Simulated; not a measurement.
Molecular dynamics of H₂MgS

input.yaml

```yaml
crystal:
  periodic: [false, false, false]
  atoms:
    - { symbol: Mg, position_ang: [-0.028812, -0.787627, 0.28301] }
    - { symbol: S, position_ang: [-0.578425, 1.011891, -1.099108] }
    - { symbol: H, position_ang: [0.342171, -2.114584, 1.269257] }
    - { symbol: H, position_ang: [0.320565, 1.83002, -0.473459] }
basis:
  gaussian: { orbitals: def2-SVP }
hamiltonian:
  xc: blyp
  dispersion: d4
md:
  timestep: 1.0
  n_steps: 166
  ensemble: nvt_nose_hoover
  temperature: 500.0
  initial_velocities: maxwell_boltzmann
  seed: 743277
  nose_hoover: { tau: 1.0, chain_length: 1 }
```

Run as:

```bash
$ dft run input.yaml --threads 1 --pin off --max-ram 2048MiB --backend cpu --events-out ev --progress --plain --runs-dir out
```

It starts from a relaxed structure.

Output, in part (step lines, the closing report, with atoms numbered from 0):

```
md step     0: t =     0.00 fs  T =   500.0 K  F+E_penalty+E_count = -16307.78934443 eV  E_kin = 0.129260 eV  conserved = -16307.66008443 eV  (22 SCF iters)
[... lines left out ...]
Total energy: -16307.62064769 eV, -599.2940051004 hartree
Atom 0 at    -0.064279    -0.801488     0.249820 Å, force     0.380667    -0.136177     0.604921 eV/Å
Atom 1 at    -0.581541     1.025262    -1.069825 Å, force     0.018329    -0.049832    -0.109236 eV/Å
Atom 2 at     0.854308    -1.587423     1.517018 Å, force    -0.338657    -0.015770    -0.364707 eV/Å
Atom 3 at     0.762734     1.211804    -0.852293 Å, force    -0.060339     0.201780    -0.130978 eV/Å
Dipole moment:    -0.075354    -0.318688    -0.017472 e Å
```

The steps, from the saved trajectory:

```tsv
time (fs)	T (K)	potential energy less start (eV)	conserved less start (meV/atom)
0.0	500	0.000	0.00
5.0	585	0.097	0.84
10.0	492	0.067	0.45
15.0	423	0.196	0.83
20.0	473	0.253	0.97
25.0	553	0.205	0.66
30.0	735	0.404	2.21
35.0	502	0.229	0.87
40.0	566	0.376	3.75
45.0	405	0.155	0.25
50.0	635	0.134	0.73
55.0	776	0.108	1.02
60.0	579	0.051	0.37
65.0	451	0.054	0.42
70.0	488	0.084	1.11
75.0	466	0.102	0.78
80.0	515	0.089	0.18
85.0	1001	0.242	1.67
90.0	761	0.219	0.89
95.0	336	0.263	0.43
100.0	281	0.239	0.99
105.0	330	0.330	1.96
110.0	429	0.142	0.76
115.0	842	0.138	1.14
120.0	805	0.081	0.69
125.0	479	0.041	0.09
130.0	278	0.045	0.17
135.0	262	0.074	0.63
140.0	238	0.088	0.41
145.0	280	0.077	-0.07
150.0	786	0.197	0.85
155.0	1127	0.155	0.27
160.0	1143	0.243	1.00
165.0	379	0.172	0.24
```

The run went to its last step. The conserved energy stayed within 3.9 meV per atom of its start (net change 0.13 meV per atom), so the integration is sound. A run of 0.17 ps of so small a system gives no equilibrium averages.

The same pairs are bonded in the first frame and the last. Pairs count as bonded within 1.25 times the sum of covalent radii (0.12 Å more for H–H).

Last frame:

```xyz
4
Properties=species:S:1:pos:R:3
Mg -0.064 -0.801 0.250
S -0.582 1.025 -1.070
H 0.854 -1.587 1.517
H 0.763 1.212 -0.852
```

The run took 72 s on 1 CPU thread of a shared host.
